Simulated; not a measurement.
We consider bcc Cs, described by HSE06 (PAW).

An unreconstructed slab of the (110) face, with its atoms held at their bulk positions, has 4 atoms, two equal faces of 27.683 Å² each and an energy of -22702.5769 eV. A bulk cell of 2 atoms with the same orientation and in-plane k mesh has -11351.3956 eV. Energies are extrapolated to zero smearing.

Numerical settings: plane-wave cutoff 500 eV, 6×6×1 k mesh (along the axes of the cell as run), Fermi–Dirac smearing 0.1 eV, scalar-relativistic PAW data made under PBE.

Worked out: γ = (E_slab − N E_bulk per atom)/2A = [-22702.5769 − 4 × (-11351.3956/2)]/(2 × 27.683) = 0.0039 eV/Å². With 16.022 J/m² per eV/Å² this is 0.06 J/m², or 0.11 eV per surface cell and face.

Note: exact exchange on metals is sensitive to the k mesh and can open a false gap; the run warned that the count of filled bands differs between k points; the run warned that its SCF threshold was loose for the stress; the run warned of electron density left in the vacuum; the run warned that its exchange threshold was loose for the stress.
